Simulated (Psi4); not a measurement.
# SCAN/6-311+G(d,p) (sweep point 4) run of [NO2]− (nitrite)

What is the vertical ionisation energy of [NO2]− (nitrite) at SCAN/6-311+G** (sweep point 4)? 

The calculation is run with Psi4 1.11.

### Step 1. Starting point

[NO2]− has 3 atoms, charge -1, and is taken as a singlet. As SMILES, `O=N[O-]`. The shape is that of a PBE0-D4/def2-TZVPD optimisation.

Bond lengths: O1–N2 1.245 Å, N2–O3 1.245 Å. Angles: O1–N2–O3 116.8°.

### Step 2. A single-point energy at SCAN/6-311+G(d,p) (sweep point 4)

no2.inp

```
memory 1600 MB

molecule molecule1 {
  -1 1
  O      0.322840     0.992650     0.287620
  N      0.325750    -0.245400     0.151990
  O     -0.648590    -0.747260    -0.439610
  symmetry c1
}

set globals {
  basis 6-311+G**
  puream true
  scf_type pk
  dft_radial_points 50
  dft_spherical_points 194
}

e, wfn = energy('scan', return_wfn=True)
print_variables()
```

The run is started by

```
$ psi4 -i no2.inp -o no2.out -n 1
```

no2.out:

```text
[...]
  Running in c1 symmetry.
[...]
  Nuclear repulsion =   63.552463700874910
[...]
  Multiplicity = 1
[...]
  Nalpha       = 12
  Nbeta        = 12
[...]
    Number of basis functions: 66
[...]
   @RKS iter   1:  -204.94266917639985   -2.66273e-01   1.05948e-02 DIIS/ADIIS
[...]
   @RKS iter   9:  -205.14566742958141   -3.20899e-07   2.49108e-07 DIIS
[...]
    Orbital Energies [Eh]
    ---------------------
    Doubly Occupied:
       1A    -18.733091     2A    -18.733085     3A    -14.046870
       4A     -0.895734     5A     -0.725499     6A     -0.332404
       7A     -0.208364     8A     -0.199321     9A     -0.187171
      10A     -0.031789    11A     -0.000486    12A      0.042120
[...]
  @RKS Final Energy:  -205.14566742958141
   => Energetics <=
    Nuclear Repulsion Energy =             63.5524637008749096
    One-Electron Energy =                -413.6626124544051777
    Two-Electron Energy =                 169.1136446088553384
    DFT Exchange-Correlation Energy =     -24.1491632849064892
    Empirical Dispersion Energy =           0.0000000000000000
    VV10 Nonlocal Energy =                  0.0000000000000000
    Total Energy =                       -205.1456674295814082
[...]
 Multipole Moments:
 ------------------------------------------------------------------------------------
     Multipole            Electronic (a.u.)      Nuclear  (a.u.)        Total (a.u.)
 ------------------------------------------------------------------------------------
 L = 1.  Multiply by 2.5417464519 to convert [e a0] to [Debye]
 Dipole X            :          0.0956540           -0.0026610            0.0929930
 Dipole Y            :         -0.0657250            0.0018292           -0.0638958
 Dipole Z            :         -0.0000000           -0.0000000           -0.0000000
 Magnitude           :                                                    0.1128289
[...]
```

Run time: 4.8 s. Hardware: 1 thread of Intel Xeon at 2.70GHz, shared host; peak memory 0.36 GiB.

### Step 3. Doublet neutral NO2

input.dat

```
memory 1600 mb

molecule {
  0 2
  O      0.322840     0.992650     0.287620
  N      0.325750    -0.245400     0.151990
  O     -0.648590    -0.747260    -0.439610
  symmetry c1
}

set {
  reference uks
  puream true
  scf_type pk
  dft_radial_points 50
  dft_spherical_points 194
  maxiter 100
}

E = energy("scan/6-311+G**")
```

The run is started by

```
$ psi4 input.dat output.dat -n 1
```

output.dat:

```text
[...]
  Running in c1 symmetry.
[...]
  Nuclear repulsion =   63.552463700874910
[...]
  Multiplicity = 2
[...]
  Nalpha       = 12
  Nbeta        = 11
[...]
    Number of basis functions: 66
[...]
   @UKS iter   1:  -204.97677794043108   -3.00382e-01   7.12176e-03 DIIS/ADIIS
[...]
   @UKS iter  10:  -205.05154993508924   -1.16136e-08   5.88364e-07 DIIS
[...]
   @S^2 Observed:                7.564348200E-01
[...]
    Orbital Energies [Eh]
    ---------------------
    Alpha Occupied:
       1A    -19.083955     2A    -19.083949     3A    -14.404436
       4A     -1.235491     5A     -1.068713     6A     -0.666841
       7A     -0.538149     8A     -0.528662     9A     -0.521325
      10A     -0.351471    11A     -0.334799    12A     -0.314276
    Alpha Virtual:
      13A     -0.158451    14A      0.058527    15A      0.095454
      16A      0.111099    17A      0.112572    18A      0.165536
      19A      0.197144    20A      0.212815    21A      0.219815
      22A      0.236819    23A      0.251140    24A      0.254072
      25A      0.300169    26A      0.320762    27A      0.373407
[...]
  @UKS Final Energy:  -205.05154993508924
   => Energetics <=
    Nuclear Repulsion Energy =             63.5524637008749096
    One-Electron Energy =                -406.0519584823248351
    Two-Electron Energy =                 161.2604854105303787
    DFT Exchange-Correlation Energy =     -23.8125405641696908
    Empirical Dispersion Energy =           0.0000000000000000
    VV10 Nonlocal Energy =                  0.0000000000000000
    Total Energy =                       -205.0515499350892412
[...]
 Multipole Moments:
 ------------------------------------------------------------------------------------
     Multipole            Electronic (a.u.)      Nuclear  (a.u.)        Total (a.u.)
 ------------------------------------------------------------------------------------
 L = 1.  Multiply by 2.5417464519 to convert [e a0] to [Debye]
 Dipole X            :          0.1572129           -0.0026610            0.1545519
 Dipole Y            :         -0.1080550            0.0018292           -0.1062258
 Dipole Z            :         -0.0000000           -0.0000000           -0.0000000
 Magnitude           :                                                    0.1875372
[...]
```

It took 5.4 s on 1 thread of Intel Xeon at 2.70GHz, shared host; peak memory 0.36 GiB.

### Step 4. What came out

Level: SCAN/6-311+G** (sweep point 4).

| quantity | value |
| --- | --- |
| singlet [NO2]−: total energy | -205.14567 Eh |
| singlet [NO2]−: HOMO energy | 1.15 eV |
| singlet [NO2]−: LUMO energy | 4.51 eV |
| singlet [NO2]−: HOMO–LUMO gap (to an unbound level, set by the basis) | 3.36 eV |
| doublet neutral NO2: total energy | -205.05155 Eh |
| doublet neutral NO2: dipole moment | 0.48 D |
| doublet neutral NO2: HOMO energy (highest over α and β) | -8.10 eV |
| doublet neutral NO2: LUMO energy (lowest over α and β) | -6.40 eV |
| doublet neutral NO2: ⟨S²⟩ | 0.756 |
| vertical ionisation energy (to the doublet neutral) | 2.561 eV |

What this shows: Removing an electron at fixed nuclei costs 2.56 eV (59 kcal/mol). The negative HOMO energy of the first species, -1.15 eV, lies 3.71 eV below that difference. The HOMO (singlet [NO2]−) lies at positive energy, 1.15 eV, as semi-local functionals often give for anions; only total energies tell whether the electron is bound.
